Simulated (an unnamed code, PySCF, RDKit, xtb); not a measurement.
# CH4SSi: from the formula to a structure, part 2 of 2

Given the formula CH4SSi and nothing else, which arrangement of the atoms is the most stable in the gas at 298.15 K, and what are its properties?

xtb, the unnamed code and PySCF; isolated molecules.

### 11 Putting it together

Energies in kcal/mol from c738a; G adds the thermal terms to the CCSD(T)/def2-TZVP energy. The columns left of the relaxed level are at the tight-binding geometries.

| label | SMILES | spin | GFN2-xTB | HF/STO-3G | r2SCAN-D4/def2-SVP | r2SCAN-D4/def2-SVP, relaxed | HF/def2-TZVP | MP2/def2-TZVP | CCSD(T)/def2-TZVP | G | share at equilibrium | T1 |
| --- | --- | --- | --- | --- | --- | --- | --- | --- | --- | --- | --- | --- |
| c738a | C[SiH]=S | singlet | 0.0 | 0.0 | 0.0 | 0.0 | 0.0 | 0.0 | 0.0 | 0.0 | 100.0 % | 0.016 |
| c937a | C1[SiH2]S1 | singlet | 22.5 | -3.7 | 18.0 | 17.6 | 18.6 | 16.2 | 16.4 | 16.3 | < 0.1 % | 0.012 |
| c264a | [CH3][Si][SH] ‡ | singlet | 31.9 | -6.9 | 18.1 | 18.5 | 18.5 | 20.7 | 17.3 | 16.5 | < 0.1 % | 0.015 |

‡ marks the bonded skeleton alone, with all bonds drawn single: no Lewis structure was assigned that passes a check against the bond lengths.

Lowest found: c738a, `C[SiH]=S`, a singlet of point group Cs. Bond lengths: C1–Si3 1.863 Å, S2–Si3 1.957 Å, C1–H4 1.099 Å, C1–H5 1.104 Å, C1–H6 1.104 Å, Si3–H7 1.496 Å. Angles: C1–Si3–S2 127.2°, C1–Si3–H7 109.6°, S2–Si3–H7 123.2°, Si3–C1–H4 111.4°, Si3–C1–H5 110.0°, Si3–C1–H6 110.0°, H4–C1–H5 109.3°, H4–C1–H6 109.3°, H5–C1–H6 106.8°.

```xyz
7

C    -1.8767    2.2985   -2.2042
S     0.2327   -0.0317   -0.8530
Si   -0.2673    1.3636   -2.1312
H    -2.5661    1.9743   -1.4120
H    -1.6883    3.3812   -2.1029
H    -2.3550    2.1486   -3.1875
H     0.6387    1.8358   -3.2244
```

### 12 Density, orbitals and dipole (PBE0/def2-TZVPD)

input.yaml

```yaml
crystal:
  periodic: [false, false, false]
  atoms:
    - symbol: C
      position_ang: [-1.876708, 2.298491, -2.204244]
    - symbol: S
      position_ang: [0.232709, -0.031731, -0.852991]
    - symbol: Si
      position_ang: [-0.267287, 1.363648, -2.131189]
    - symbol: H
      position_ang: [-2.566102, 1.974318, -1.412022]
    - symbol: H
      position_ang: [-1.688262, 3.381177, -2.102943]
    - symbol: H
      position_ang: [-2.354978, 2.148577, -3.187487]
    - symbol: H
      position_ang: [0.638683, 1.835752, -3.224352]
basis:
  gaussian: {orbitals: def2-TZVPD}
total_charge: 0
hamiltonian: {xc: {name: PBE0}}
output: {forces: true, orbitals: {seedname: orbitals}}
```

On the command line:

```console
$ dft run input.yaml --threads 1 --pin off --max-ram 2610MiB --events-out events.jsonl --progress --plain --runs-dir runs
```

Standard output, cut to the lines that bear on the results:

```text
Warning: RAYON_NUM_THREADS=1 ignored (pool sized by the plan → 1); use --threads N
Functional definition: PBE0
  name "PBE0"
[...]
989 factors; their error is unknown
[...]
mean field -19808.28421207 eV, -727.9410182563 hartree, gradient 4.3e-5 eV, S^2 0.000000; 0 other end points of the search recorded, 0 dependent functions left out
[...]
reference -19808.28425443 eV, -727.9410198129 hartree; 20, 20 occupied and 142, 142 virtual orbitals, 989 factors
Total energy: -19808.28425443 eV, -727.9410198129 hartree
Atom 0 at    -1.876708     2.298491    -2.204244 Å, force    -0.142685     0.075746     0.001607 eV/Å
Atom 1 at     0.232709    -0.031731    -0.852991 Å, force    -0.105208     0.311374    -0.289188 eV/Å
Atom 2 at    -0.267287     1.363648    -2.131189 Å, force     0.009449    -0.152669     0.167876 eV/Å
Atom 3 at    -2.566102     1.974318    -1.412022 Å, force     0.204277     0.083061    -0.220016 eV/Å
Atom 4 at    -1.688262     3.381177    -2.102943 Å, force    -0.029080    -0.287127    -0.020660 eV/Å
Atom 5 at    -2.354978     2.148577    -3.187487 Å, force     0.138909     0.023551     0.252678 eV/Å
Atom 6 at     0.638683     1.835752    -3.224352 Å, force    -0.075661    -0.053935     0.107703 eV/Å
Dipole moment:    -0.355515     0.559972    -0.417776 e Å
```

Wall time 6.3 s (1 thread of Arm Neoverse V2, shared host).

### 13 Frequencies after a tight-binding relaxation (GFN2-xTB)

start.xyz

```xyz
7
c738a
C     -1.876708     2.298491    -2.204244
S      0.232709    -0.031731    -0.852991
Si    -0.267287     1.363648    -2.131189
H     -2.566102     1.974318    -1.412022
H     -1.688262     3.381177    -2.102943
H     -2.354978     2.148577    -3.187487
H      0.638683     1.835752    -3.224352
```

On the command line:

```console
$ xtb start.xyz --gfn 2 --ohess tight
```

Standard output, cut to the lines that bear on the results:

```text
* xtb version 6.7.1
[...]
          :  # basis functions                  28          :
[...]
          :  # electrons                        18          :
[...]
          :  Hamiltonian                  GFN2-xTB          :
[...]
          :  net charge                          0          :
          :  unpaired electrons                  0          :
[...]
   *** convergence criteria satisfied after 15 iterations ***
[...]
   *** GEOMETRY OPTIMIZATION CONVERGED AFTER 5 ITERATIONS ***
[...]
   *** convergence criteria satisfied after 3 iterations ***
[...]
         ::                     SUMMARY                     ::
         :::::::::::::::::::::::::::::::::::::::::::::::::::::
         :: total energy              -9.171225908032 Eh    ::
         :: gradient norm              0.000199607733 Eh/a0 ::
         :: HOMO-LUMO gap              2.873836816814 eV    ::
         ::.................................................::
         :: SCC energy                -9.271276473586 Eh    ::
         :: -> isotropic ES            0.018489634700 Eh    ::
         :: -> anisotropic ES          0.002534603925 Eh    ::
         :: -> anisotropic XC         -0.007805622656 Eh    ::
         :: -> dispersion             -0.003883454895 Eh    ::
         :: repulsion energy           0.100050565554 Eh    ::
         :: add. restraining           0.000000000000 Eh    ::
         :: total charge               0.000000000000 e     ::
         :::::::::::::::::::::::::::::::::::::::::::::::::::::
[...]
         9        2.0000           -0.3699228             -10.0661 (HOMO)
        10                         -0.2643113              -7.1923 (LUMO)
[...]
     #   Z          covCN         q      C6AA      α(0)
     1   6          3.650    -0.184    24.473     7.106
     2  16          0.883    -0.320   152.901    20.915
     3  14          2.679     0.449   177.273    29.240
     4   1          0.925     0.040     2.444     2.445
     5   1          0.925     0.034     2.524     2.484
     6   1          0.925     0.034     2.524     2.484
     7   1          0.920    -0.054     4.192     3.202
[...]
          | TOTAL ENERGY               -9.171225908035 Eh   |
          | TOTAL ENTHALPY             -9.119237194973 Eh   |
          | TOTAL FREE ENERGY          -9.153277188018 Eh   |
          | GRADIENT NORM               0.000199644510 Eh/α |
[...]
```

### 14 Electronic excitations (TD-PBE0/def2-SVPD)

An in-house driver calls PySCF's response routines at TD-PBE0/def2-SVPD; it has no typed input.

Standard output:

```text
coarse grid: 6816 points
cycle   1  E = -727.5303070926  dE =  9.774e-02  |g| = 4.078e-01  |ddm| = 2.831e+00
cycle   2  E = -727.4030793650  dE =  1.272e-01  |g| = 7.170e-01  |ddm| = 1.586e+00
cycle   3  E = -727.5858488084  dE = -1.828e-01  |g| = 1.113e-01  |ddm| = 1.101e+00
cycle   4  E = -727.5896461765  dE = -3.797e-03  |g| = 2.827e-02  |ddm| = 1.585e-01
cycle   5  E = -727.5898816991  dE = -2.355e-04  |g| = 4.569e-03  |ddm| = 3.547e-02
cycle   6  E = -727.5898898925  dE = -8.193e-06  |g| = 1.039e-03  |ddm| = 8.180e-03
final grid: 56368 points
cycle   7  E = -727.6657847190  dE = -1.913e-06  |g| = 7.080e-03  |ddm| = 3.527e-02
cycle   8  E = -727.6657571076  dE =  2.761e-05  |g| = 1.131e-02  |ddm| = 2.265e-02
cycle   9  E = -727.6657998190  dE = -4.271e-05  |g| = 1.215e-03  |ddm| = 1.540e-02
cycle  10  E = -727.6658003450  dE = -5.259e-07  |g| = 1.031e-04  |ddm| = 1.783e-03
cycle  11  E = -727.6658003479  dE = -2.920e-09  |g| = 3.132e-05  |ddm| = 1.720e-04
cycle  12  E = -727.6658003482  dE = -3.001e-10  |g| = 6.356e-06  |ddm| = 5.351e-05
converged SCF energy = -727.6658003482

Static polarisability (au): isotropic 63.232, principal 49.571 57.922 82.203

Singlet excitations
state   eV       nm        f      main configurations
  1   3.2412    382.5   0.00003   H->L 1.00
  2   4.9919    248.4   0.10500   H-1->L 0.91
  3   5.5888    221.8   0.05482   H->L+1 0.94
  4   5.7850    214.3   0.00006   H-2->L 0.99
  5   6.4296    192.8   0.08414   H-1->L+1 0.95
  6   6.5533    189.2   0.00101   H-3->L 0.99
  7   6.5638    188.9   0.06922   H->L+2 0.90
  8   6.9977    177.2   0.00698   H->L+3 0.95

Triplet excitations (Tamm-Dancoff, eV): 2.9245 3.1908 5.1309
```

The roots found:

| excited state | energy (eV) | strength |
| --- | --- | --- |
| 1 | 3.241 | 0.0000 |
| 2 | 4.992 | 0.1050 |
| 3 | 5.589 | 0.0548 |
| 4 | 5.785 | 0.0001 |
| 5 | 6.430 | 0.0841 |
| 6 | 6.553 | 0.0010 |
| 7 | 6.564 | 0.0692 |
| 8 | 6.998 | 0.0070 |

### 15 NMR shieldings (GIAO PBE0/pcSseg-1)

An in-house driver calls PySCF's response routines at GIAO PBE0/pcSseg-1; it has no typed input.

Standard output:

```text
coarse grid: 6816 points
cycle   1  E = -727.7842166788  dE =  1.231e-01  |g| = 4.331e-01  |ddm| = 2.383e+00
cycle   2  E = -727.6330152635  dE =  1.512e-01  |g| = 7.951e-01  |ddm| = 1.632e+00
cycle   3  E = -727.8450979219  dE = -2.121e-01  |g| = 1.199e-01  |ddm| = 1.200e+00
cycle   4  E = -727.8490617466  dE = -3.964e-03  |g| = 3.384e-02  |ddm| = 1.541e-01
cycle   5  E = -727.8493998282  dE = -3.381e-04  |g| = 3.910e-03  |ddm| = 3.868e-02
cycle   6  E = -727.8494054483  dE = -5.620e-06  |g| = 1.138e-03  |ddm| = 7.452e-03
final grid: 56368 points
cycle   7  E = -727.8680158438  dE = -4.972e-06  |g| = 6.756e-03  |ddm| = 1.561e-02
cycle   8  E = -727.8679951102  dE =  2.073e-05  |g| = 1.041e-02  |ddm| = 1.853e-02
cycle   9  E = -727.8680277036  dE = -3.259e-05  |g| = 1.308e-03  |ddm| = 1.332e-02
cycle  10  E = -727.8680283124  dE = -6.088e-07  |g| = 1.448e-04  |ddm| = 1.760e-03
cycle  11  E = -727.8680283173  dE = -4.850e-09  |g| = 3.112e-05  |ddm| = 1.599e-04
cycle  12  E = -727.8680283175  dE = -2.314e-10  |g| = 8.677e-06  |ddm| = 3.856e-05
converged SCF energy = -727.8680283175

GIAO shielding tensors (ppm)
atom      isotropic    diamagn.    paramagn.     s11        s22        s33       span
  0 C      168.458     256.422     -87.965    149.546    163.819    192.008     42.462
  1 S      183.388    1060.310    -876.922   -238.500    -59.402    848.065   1086.565
  2 Si     151.809     882.611    -730.802   -191.362    301.809    344.979    536.341
  3 H       30.012      31.934      -1.922     26.183     28.712     35.141      8.958
  4 H       30.170      28.128       2.042     26.903     27.479     36.127      9.225
  5 H       30.170      26.944       3.226     26.903     27.480     36.127      9.225
  6 H       24.007      28.215      -4.208     20.689     21.548     29.784      9.095
```

Isotropic shieldings, averaged over atoms that the bond graph makes equivalent (absolute, not shifts):

| atoms | shielding (ppm) |
| --- | --- |
| C1 | 168.5 |
| S2 | 183.4 |
| Si3 | 151.8 |
| H4, H5, H6 | 30.12 |
| H7 | 24.01 |

### 16 The cation at the same geometry (PBE0/def2-TZVPD)

input.yaml

```yaml
basis:
  gaussian:
    orbitals: def2-TZVPD
crystal:
  periodic: [false, false, false]
  atoms:
    - {symbol: C, position_ang: [-1.876708, 2.298491, -2.204244]}
    - {symbol: S, position_ang: [0.232709, -0.031731, -0.852991]}
    - {symbol: Si, position_ang: [-0.267287, 1.363648, -2.131189]}
    - {symbol: H, position_ang: [-2.566102, 1.974318, -1.412022]}
    - {symbol: H, position_ang: [-1.688262, 3.381177, -2.102943]}
    - {symbol: H, position_ang: [-2.354978, 2.148577, -3.187487]}
    - {symbol: H, position_ang: [0.638683, 1.835752, -3.224352]}
total_charge: 1
magnetization:
  spin_polarized: true
  initial_magnetization: 1
hamiltonian:
  xc: pbe0
```

On the command line:

```console
$ dft run input.yaml --threads 1 --pin off --max-ram 2610MiB --events-out events.jsonl --progress --plain --runs-dir runs
```

Standard output:

```text
Warning: RAYON_NUM_THREADS=1 ignored (pool sized by the plan → 1); use --threads N
[... 2 set-up lines as earlier in the session ...]
  parameter a = 0.25
  parameter kappa = 0.804
  parameter beta = 0.06672455060314922
  exchange = (1 - a)*pbe_x(kappa = kappa, mu = beta*pi^2/3) + a*exact_x
  correlation = pbe_c(beta = beta)
989 factors; their error is unknown
mean field evaluation 1: about -19790.0542 eV, gradient 4.5e1 eV
mean field evaluation 2: about -19779.6353 eV, gradient 5.4e1 eV
mean field evaluation 4: about -19799.0654 eV, gradient 5.2e0 eV
mean field evaluation 8: about -19799.2240 eV, gradient 1.1e-1 eV
mean field evaluation 16: about -19799.2488 eV, gradient 3.5e-4 eV
mean field -19799.24883977 eV, -727.6089744485 hartree, gradient 2.1e-5 eV, S^2 0.757183; 2 other end points of the search recorded, 0 dependent functions left out
reference -19799.24887134 eV, -727.6089756090 hartree; 20, 19 occupied and 142, 143 virtual orbitals, 989 factors
Total energy: -19799.24887134 eV, -727.6089756090 hartree
```

Wall time 13 s (1 thread of Arm Neoverse V2, shared host).

Difference from the parent: 9.04 eV.

### 17 The anion at the same geometry (PBE0/def2-TZVPD)

Changes to input.yaml since step 16:

```diff
@@ -1,4 +1 @@
-basis:
-  gaussian:
-    orbitals: def2-TZVPD
 crystal:
@@ -13,3 +10,6 @@
     - {symbol: H, position_ang: [0.638683, 1.835752, -3.224352]}
-total_charge: 1
+basis:
+  gaussian:
+    orbitals: def2-TZVPD
+total_charge: -1
 magnetization:
@@ -18,2 +18,4 @@
 hamiltonian:
-  xc: pbe0
+  xc: {name: PBE0}
+scf:
+  lower_state_search: off
```

On the command line:

```console
$ dft run input.yaml --threads 1 --pin off --max-ram 2610MiB --events-out events.jsonl --progress --plain --runs-dir runs
```

Standard output, cut to the lines that bear on the results:

```text
Warning: RAYON_NUM_THREADS=1 ignored (pool sized by the plan → 1); use --threads N
[... 2 set-up lines as earlier in the session ...]
[...]
989 factors; their error is unknown
[...]
mean field -19808.61021658 eV, -727.9529987009 hartree, gradient 8.8e-6 eV, S^2 0.756494; 0 other end points of the search recorded, 0 dependent functions left out
reference -19808.61025853 eV, -727.9530002428 hartree; 21, 20 occupied and 141, 142 virtual orbitals, 989 factors
Total energy: -19808.61025853 eV, -727.9530002428 hartree
Checks for a lower state left out: stability, starts, cluster_reference, orbital_swaps, neighbouring_geometries, increment
```

Wall time 6.3 s (1 thread of Arm Neoverse V2, shared host).

Parent less the species with the added electron: 0.33 eV.

### 18 The triplet at the same geometry (PBE0/def2-TZVPD)

input.yaml

```yaml
crystal:
  periodic: [false, false, false]
  atoms:
    - symbol: C
      position_ang: [-1.876708, 2.298491, -2.204244]
    - symbol: S
      position_ang: [0.232709, -0.031731, -0.852991]
    - symbol: Si
      position_ang: [-0.267287, 1.363648, -2.131189]
    - symbol: H
      position_ang: [-2.566102, 1.974318, -1.412022]
    - symbol: H
      position_ang: [-1.688262, 3.381177, -2.102943]
    - symbol: H
      position_ang: [-2.354978, 2.148577, -3.187487]
    - symbol: H
      position_ang: [0.638683, 1.835752, -3.224352]
basis:
  gaussian:
    orbitals: def2-TZVPD
magnetization:
  spin_polarized: true
  initial_magnetization: 2
hamiltonian:
  xc: pbe0
```

On the command line:

```console
$ dft run input.yaml --threads 1 --pin off --max-ram 2610MiB --events-out events.jsonl --progress --plain --runs-dir runs
```

Standard output, cut to the lines that bear on the results:

```text
Warning: RAYON_NUM_THREADS=1 ignored (pool sized by the plan → 1); use --threads N
[... 7 set-up lines as earlier in the session ...]
989 factors; their error is unknown
mean field evaluation 1: about -19800.0345 eV, gradient 3.3e1 eV
mean field evaluation 2: about -19790.7939 eV, gradient 4.7e1 eV
mean field evaluation 4: about -19805.2702 eV, gradient 2.8e0 eV
mean field evaluation 8: about -19805.3191 eV, gradient 1.2e-1 eV
mean field evaluation 16: about -19805.3449 eV, gradient 3.0e-4 eV
mean field evaluation 32: about -19805.0790 eV, gradient 4.0e0 eV
mean field -19805.34485583 eV, -727.8329989069 hartree, gradient 1.5e-5 eV, S^2 2.009041; 2 other end points of the search recorded, 0 dependent functions left out
reference -19805.34489596 eV, -727.8330003818 hartree; 21, 19 occupied and 141, 143 virtual orbitals, 989 factors
Total energy: -19805.34489596 eV, -727.8330003818 hartree
```

Wall time 24 s (1 thread of Arm Neoverse V2, shared host); peak memory 0.53 GiB.

It lies 2.94 eV above the singlet.

### 19 Stability of the closed-shell solution (PBE0/def2-SVP)

geometry.xyz

```xyz
7
CH4SSi
C     -1.876708     2.298491    -2.204244
S      0.232709    -0.031731    -0.852991
Si    -0.267287     1.363648    -2.131189
H     -2.566102     1.974318    -1.412022
H     -1.688262     3.381177    -2.102943
H     -2.354978     2.148577    -3.187487
H      0.638683     1.835752    -3.224352
```

run.py

```python
from pyscf import gto, dft

system = gto.M(
    atom='geometry.xyz',
    basis='def2-svp',
    spin=0,
    max_memory=1860,
    verbose=3,
    charge=0,
)

myscf = dft.RKS(system)
myscf.xc = 'pbe0'
myscf = myscf.density_fit(auxbasis='def2-universal-jkfit')
myscf.grids.level = 3
myscf.max_cycle = 100
myscf.kernel()
if not myscf.converged:
    myscf = myscf.newton().run(myscf.mo_coeff, myscf.mo_occ)

e_final = myscf.e_tot
print(f'total energy: {e_final:.8f} hartree')
mo_i, mo_e, stable_i, stable_e = myscf.stability(internal=True, external=True, return_status=True)
print('stable: internal', stable_i, 'external', stable_e)
```

On the command line:

```console
$ OMP_NUM_THREADS=1 python run.py
```

Standard output:

```text
converged SCF energy = -727.656188323863
total energy: -727.65618832 hartree
<class 'pyscf.df.df_jk.DFRKS'> wavefunction is stable in the internal stability analysis
<class 'pyscf.df.df_jk.DFRKS'> wavefunction is stable in the real -> complex stability analysis
<class 'pyscf.df.df_jk.DFRKS'> wavefunction is stable in the RHF/RKS -> UHF/UKS stability analysis
stable: internal True external True
```

### 20 Outcome

What follows sums up all 2 parts.

| quantity | value |
| --- | --- |
| lowest structure found | C[SiH]=S, singlet, Cs |
| next finalist | C1[SiH2]S1, singlet, 16.3 kcal/mol higher in G |
| share at equilibrium, among the finalists | 100.0 % |
| funnel | 32 starts, 23 minima at GFN2-xTB, 9 screening runs, 3 relaxed, 3 ranked |
| harmonic wavenumbers, lowest and highest (r2SCAN-D4/def2-SVP) | 106 and 3170 cm⁻¹ |
| rotational constants, same geometry | 0.8826, 0.1242, 0.1112 cm⁻¹ |
| dipole moment (PBE0/def2-TZVPD) | 3.77 D |
| HOMO energy (PBE0/def2-TZVPD) | -6.94 eV |
| LUMO energy (PBE0/def2-TZVPD) | -2.09 eV |
| HOMO–LUMO gap (PBE0/def2-TZVPD) | 4.84 eV |
| lowest excitation (TD-PBE0/def2-SVPD) | 3.24 eV (f = 0.000) |
| strongest of the states computed, same level | 4.99 eV (f = 0.105) |
| lowest triplet excitation, same level, Tamm-Dancoff | 2.92 eV |
| vertical ionisation energy | 9.04 eV |
| vertical electron affinity | 0.33 eV |
| vertical triplet less singlet | +2.94 eV |

**Reading.** `C[SiH]=S` comes out lowest. The margin of 16.3 kcal/mol over the next finalist is beyond the usual error of the last level; it says nothing of structures that weren't ranked. GFN2-xTB, r2SCAN-D4/def2-SVP, r2SCAN-D4/def2-SVP, relaxed, HF/def2-TZVP and MP2/def2-TZVP already put its bonding pattern lowest among the structures in one piece; HF/STO-3G favours the singlet [CH3][Si][SH] ‡. The search is not exhaustive (a finite list of starts, one conformer a finalist), so a lower isomer can't be ruled out. Patterns outside the rules of the enumeration were met only by chance. The lowest isomer need not be the one that is made and kept in a bottle, which depends on barriers.

‡ marks the bonded skeleton alone, with all bonds drawn single: no Lewis structure was assigned that passes a check against the bond lengths.
